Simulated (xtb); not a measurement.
xtb input (GFN1-xTB):

```bash
xtb mol.xyz --gfn 1 --sp --chrg -1 --uhf 0
```
mol.xyz:
```
5

C     -0.16649132     0.77560483     0.01113563
O     -0.09158675    -0.73334912    -0.01012874
H      0.83810554    -1.00422090    -0.01541851
H      0.44817495     1.09642783     0.89008978
H      0.44536144     1.12095706    -0.86045513
```

End of the output:

```
         :::::::::::::::::::::::::::::::::::::::::::::::::::::
         ::                     SUMMARY                     ::
         :::::::::::::::::::::::::::::::::::::::::::::::::::::
         :: total energy              -8.517882713611 Eh    ::
         :: gradient norm              0.010351793848 Eh/a0 ::
         :: HOMO-LUMO gap              4.974192917218 eV    ::
         ::.................................................::
         :: SCC energy                -8.564386914706 Eh    ::
         :: -> electrostatic           0.213752361406 Eh    ::
         :: repulsion energy           0.047084329257 Eh    ::
         :: dispersion energy         -0.000580128162 Eh    ::
         :: halogen bond corr.         0.000000000000 Eh    ::
         :: add. restraining           0.000000000000 Eh    ::
         :: total charge              -1.000000000000 e     ::
         :::::::::::::::::::::::::::::::::::::::::::::::::::::

           -------------------------------------------------
          |                Property Printout                |
           -------------------------------------------------

    * Orbital Energies and Occupations

         #    Occupation            Energy/Eh            Energy/eV
      -------------------------------------------------------------
         1        2.0000           -0.4573861             -12.4461
         2        2.0000           -0.3153627              -8.5815
         3        2.0000           -0.2797831              -7.6133
         4        2.0000           -0.2296644              -6.2495
         5        2.0000           -0.2097049              -5.7064
         6        2.0000           -0.1423338              -3.8731
         7        2.0000           -0.0347263              -0.9449 (HOMO)
         8                          0.1480720               4.0292 (LUMO)
         9                          0.1992001               5.4205
        10                          0.2416434               6.5755
        11                          0.3331740               9.0661
        12                          0.5231382              14.2353
        13                          0.6427701              17.4907
        14                          0.6717898              18.2803
      -------------------------------------------------------------
                  HL-Gap            0.1827982 Eh            4.9742 eV
             Fermi-level            0.0566729 Eh            1.5421 eV

  Mulliken/CM5 charges         n(s)   n(p)   n(d)
     1C    -0.34650 -0.42249   1.157  3.189  0.000
     2O    -0.64626 -0.84673   1.713  4.933  0.000
     3H     0.23650  0.40469   0.764  0.000  0.000
     4H    -0.12187 -0.06773   1.122  0.000  0.000
Note: The following floating-point exceptions are signalling: IEEE_DENORMAL
normal termination of xtb
     5H    -0.12187 -0.06773   1.122  0.000  0.000

Wiberg/Mayer (AO) data.
largest (>0.10) Wiberg bond orders for each atom

 ---------------------------------------------------------------------------
     #   Z sym  total        # sym  WBO       # sym  WBO       # sym  WBO
 ---------------------------------------------------------------------------
     1   6 C    2.881 --     5 H    1.012     4 H    1.012     2 O    0.846
     2   8 O    1.816 --     3 H    0.947     1 C    0.846
     3   1 H    0.967 --     2 O    0.947
     4   1 H    1.036 --     1 C    1.012
     5   1 H    1.036 --     1 C    1.012
 ---------------------------------------------------------------------------

Topologies differ in total number of bonds
Writing topology from bond orders to xtbtopo.mol

 dipole moment from electron density (au)
     X       Y       Z
   1.4593  -0.7969  -0.0135  total (Debye):    4.226

           -------------------------------------------------
          | TOTAL ENERGY               -8.517882713611 Eh   |
          | GRADIENT NORM               0.010351793848 Eh/α |
          | HOMO-LUMO GAP               4.974192917218 eV   |
           -------------------------------------------------

------------------------------------------------------------------------
------------------------------------------------------------------------
 total:
 SCF:
```
